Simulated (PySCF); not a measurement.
C2H6S, charge -1, doublet, at the geometry of the source list (a state made from the parent by changing its charge; the spin is typed, not shown lowest) (a gas-phase anion, which may not be bound at this level). Base run: CASSCF(3,4)/6-31G* (PySCF).

Input for PySCF:
```python
from pyscf import gto, scf, mcscf
import numpy

mol = gto.Mole()
mol.atom = '''
    C     1.29300000    0.41710000    0.22150000
    S     0.02680000    0.52700000   -1.07460000
    C    -1.29150000   -0.40520000   -0.24540000
    H     1.53740000   -0.62620000    0.40090000
    H     2.16600000    0.94740000   -0.14280000
    H     0.92390000    0.88610000    1.12960000
    H    -0.95150000   -1.41780000   -0.04640000
    H    -2.13930000   -0.42450000   -0.92220000
    H    -1.56480000    0.09620000    0.67950000
'''
mol.basis = '6-31g*'
mol.charge = -1
mol.spin = 1
mol.verbose = 4
mol.build()

mf = scf.ROHF(mol)
mf.kernel()
mc = mcscf.CASSCF(mf, 4, 3)
mc.fix_spin_(ss=0.75)
mc.kernel()
occ = numpy.linalg.eigvalsh(mc.fcisolver.make_rdm1(mc.ci, mc.ncas, mc.nelecas))[::-1]
ss = mc.fcisolver.spin_square(mc.ci, mc.ncas, mc.nelecas)[0]
print('natural occupations', occ.round(4), ' <S^2>', round(ss, 4))
```

The base run was repeated with changes; each row names its change, and settings that it needs were set with it.

```json
[
 {"change": "base", "ΔE vs base (kcal/mol)": "0.000", "natural occupations": "1.98 1.00 0.01 0.01", "<S^2> of the state": "0.75", "core-seconds (rough)": "10", "outcome": "converged"},
 {"change": "conv_tol = 1e-5", "ΔE vs base (kcal/mol)": "0.000", "natural occupations": "1.98 1.00 0.01 0.00", "<S^2> of the state": "0.75", "core-seconds (rough)": "9", "outcome": "converged"},
 {"change": "fix_spin_ = off", "ΔE vs base (kcal/mol)": "0.000", "natural occupations": "1.98 1.00 0.01 0.01", "<S^2> of the state": "0.75", "core-seconds (rough)": "20", "outcome": "converged"},
 {"change": "active space = 7 electrons, 5 orbitals", "ΔE vs base (kcal/mol)": "-", "natural occupations": "-", "<S^2> of the state": "-", "core-seconds (rough)": "-", "outcome": "not converged"},
 {"change": "active space = 7 electrons, 6 orbitals", "ΔE vs base (kcal/mol)": "-", "natural occupations": "-", "<S^2> of the state": "-", "core-seconds (rough)": "-", "outcome": "not converged"},
 {"change": "correction = SC-NEVPT2", "ΔE vs base (kcal/mol)": "-244.5", "natural occupations": "1.98 1.00 0.01 0.01", "<S^2> of the state": "0.75", "core-seconds (rough)": "10", "outcome": "converged"},
 {"change": "active space = 7 electrons, 8 orbitals", "ΔE vs base (kcal/mol)": "-24.32", "natural occupations": "1.99 1.98 1.98 1.00 0.03 0.01 0.01 0.01", "<S^2> of the state": "0.75", "core-seconds (rough)": "20", "outcome": "converged"},
 {"change": "solver = newton", "ΔE vs base (kcal/mol)": "0.000", "natural occupations": "1.98 1.00 0.01 0.01", "<S^2> of the state": "0.75", "core-seconds (rough)": "6", "outcome": "converged"},
 {"change": "orbitals = fixed (CASCI)", "ΔE vs base (kcal/mol)": "8.40", "natural occupations": "2.00 1.00 0.00 0.00", "<S^2> of the state": "0.75", "core-seconds (rough)": "0.8", "outcome": "converged"},
 {"change": "active space = 7 electrons, 7 orbitals", "ΔE vs base (kcal/mol)": "___", "natural occupations": "___", "<S^2> of the state": "0.75", "core-seconds (rough)": "8", "outcome": "converged"},
 {"change": "orbitals = fixed (CASCI); correction = SC-NEVPT2", "ΔE vs base (kcal/mol)": "___", "natural occupations": "2.00 1.00 0.00 0.00", "<S^2> of the state": "0.75", "core-seconds (rough)": "1", "outcome": "converged"}
]
```

Task: Some entries are withheld; supply them.

Result: 
- active space = 7 electrons, 7 orbitals, ΔE vs base (kcal/mol): -14.16
- active space = 7 electrons, 7 orbitals, natural occupations: 2.00 1.98 1.98 1.00 0.02 0.01 0.01
- orbitals = fixed (CASCI); correction = SC-NEVPT2, ΔE vs base (kcal/mol): -247.9

Active orbitals are taken around the Fermi level unless the row says otherwise; CASSCF can end in different local minima, and two programs can end on different orbitals. State-averaged rows give the lowest state.

Open shells are given as the SCF converged; they aren't shown to be the lowest states, and a large step between rows can be another state.

A gas-phase anion may not be bound at this level; its values then depend on the basis.
